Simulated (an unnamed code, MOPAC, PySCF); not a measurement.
Dimer: NH3 (SMILES N) (first 4 atoms) with NH3 (SMILES N); geometry from B3LYP-D3(BJ)/def2-TZVP, rigid monomers moved along the line of their centres of mass till H2···N5 is 2.01 Å.
(charge 0, multiplicity 1):
| atom | x (Å) | y (Å) | z (Å) |
|---|---|---|---|
| N | -0.2029 | -0.0362 | 0.2507 |
| H | 0.0198 | 0.1317 | 1.2308 |
| H | 0.6132 | -0.4550 | -0.1813 |
| H | -0.3397 | 0.8660 | -0.1911 |
| N | -0.0836 | 0.0710 | 3.2421 |
| H | -0.9062 | -0.5192 | 3.1852 |
| H | 0.6160 | -0.4306 | 3.7771 |
| H | -0.3367 | 0.8981 | 3.7704 |

```tsv
level	interaction energy (meV)	minus CCSD(T)/CBS(aug-cc-pVDZ, aug-cc-pVTZ)	cost
PM7	-209.7	-103.5	-
HF/STO-3G (no counterpoise)	-140.8	-34.5	-
HF/3-21G (no counterpoise)	-234.6	-128.3	-
HF/aug-cc-pVDZ	5.4	111.7	-
PBE/def2-TZVPPD	-106.6	-0.3	×1
BP86/6-31G* (no counterpoise)	-170.7	-64.4	-
r2SCAN-D4/def2-TZVPPD	-110.9	-4.6	×2
B3LYP/3-21G (no counterpoise)	-356.3	-250.0	-
B3LYP/def2-TZVPPD	-69.0	37.3	×1
B3LYP-D3(BJ)/def2-TZVPPD	-111.4	-5.2	×1
B3LYP-D4/def2-TZVPPD	-110.8	-4.5	×1
M06-2X/6-31G* (no counterpoise)	-198.2	-91.9	-
wB97X-V/def2-TZVPPD	-99.3	6.9	×3
MP2/aug-cc-pVDZ	-74.4	31.8	-
MP2/aug-cc-pVTZ	-98.6	7.7	-
SCS-MP2/aug-cc-pVTZ	-69.2	37.1	-
CCSD/aug-cc-pVDZ	-54.8	51.5	-
CCSD/aug-cc-pVTZ	-79.3	27.0	-
CCSD(T)/aug-cc-pVTZ	-95.8	10.5	×70*
CCSD(T)/CBS(aug-cc-pVDZ, aug-cc-pVTZ)	-106.3	0.0	×70*
```

 The comparison column counts from a level with limits of its own.

The rows run from -356.3 (B3LYP/3-21G (no counterpoise)) to 5.4 meV (HF/aug-cc-pVDZ). In aug-cc-pVTZ the value moves MP2 -98.6, CCSD -79.3, CCSD(T) -95.8, a shift of 2.8 from MP2 to CCSD(T). From aug-cc-pVDZ to aug-cc-pVTZ MP2 changes by -24.1. The dispersion term adds -42.4 in B3LYP-D3(BJ), -41.8 in B3LYP-D4. The 3 functionals in def2-TZVPPD without D3 or D4 span 37.6, from PBE to B3LYP.

Counterpoise-corrected where a basis set is named; no monomer relaxation. Rows marked so take none.

Frozen-core correlation. CBS(a, b) extrapolates the correlation energy as X⁻³ and adds the Hartree–Fock energy of set b. Rows in 3-21G, 6-31G*, STO-3G carry no dispersion term and start afresh at each structure (6-31G* with six Cartesian d functions). The state reached by PM7 isn't checked; PM7 holds dispersion and hydrogen-bond terms.

The values were computed with the unnamed code with Gaussian orbitals; MOPAC for PM7 (differences of heats of formation); PySCF for 3-21G rows, 6-31G* rows, STO-3G rows, the dispersion terms. Values without a source in brackets are computed.

Costs are rough ratios of core time to PBE/def2-TZVPPD (about 1.4 s over the structures, on one shared machine); a dash marks a level with no comparable run of its own. A star marks coupled-cluster runs past 200 virtual orbitals, where the program's memory plan changes under this machine's limit, so their costs aren't comparable with smaller runs.
